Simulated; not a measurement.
Pulling on the Si1–O2 bond in SiO (multiplicity 1 held). Energies count from the point at 1.513 Å.


R- and RO- levels are restricted; in cc, def2 and unpolarised 6-31G sets they are followed outwards from rest. U- levels take the lowest unrestricted solution at each point, which mixes spins at long bonds. Active spaces are followed from rest. Levels need not reach the same state.

Frozen-core correlation.

The values were computed with Gaussian orbitals. Each number belongs to the level named beside it.

Energies in kcal/mol.

| R (Å) | R-MP2/cc-pV(D+d)Z | U-MP2/cc-pV(D+d)Z | SC-NEVPT2 on CASSCF(10,8)/cc-pV(D+d)Z | FIC-NEVPT4(SD) on CASSCF(10,8)/cc-pV(D+d)Z | FIC-MRCISD+Q on CASSCF(10,8)/cc-pV(D+d)Z |
|---|---|---|---|---|---|
| 1.211 | 126.4 | 126.4 | … | 125.2 | 124.8 |
| 1.362 | 26.0 | 26.0 | 25.6 | 25.4 | 25.1 |
| 1.513 | 0.0 | 0.0 | 0.0 | 0.0 | 0.0 |
| 1.664 | 6.5 | 8.2 | 7.1 | 7.3 | 7.6 |
| 1.816 | 26.2 | 69.0 | 27.1 | 27.4 | 28.1 |
| 2.043 | 66.2 | 102.7 | 62.2 | 62.4 | 64.0 |
| 2.270 | 141.9 | 136.3 | 93.6 | 93.4 | 95.6 |
| 2.648 | 224.9 | 169.5 | 131.7 | 129.7 | 132.2 |
| 3.026 | 253.5 | 173.3 | 152.1 | 148.5 | 150.9 |
| 3.480 | 268.8 | 175.4 | 164.7 | 161.0 | 162.7 |
| 4.086 | 276.6 | 176.8 | … | 162.7 | 164.4 |
| 4.842 | 279.2 | 177.5 | 166.8 | 163.4 | 165.1 |
| 6.053 | 279.9 | 177.7 | … | 163.6 | 165.3 |

Task: Complete the blanks.

Result: 
- 4.086, SC-NEVPT2 on CASSCF(10,8)/cc-pV(D+d)Z: 166.2
- 6.053, SC-NEVPT2 on CASSCF(10,8)/cc-pV(D+d)Z: 167.0
- 1.211, SC-NEVPT2 on CASSCF(10,8)/cc-pV(D+d)Z: 125.8

Doubts at one or more of the structures used: a restricted determinant that unrestricted orbitals would lower (R-MP2/cc-pV(D+d)Z); a spin-contaminated determinant (U-MP2/cc-pV(D+d)Z).
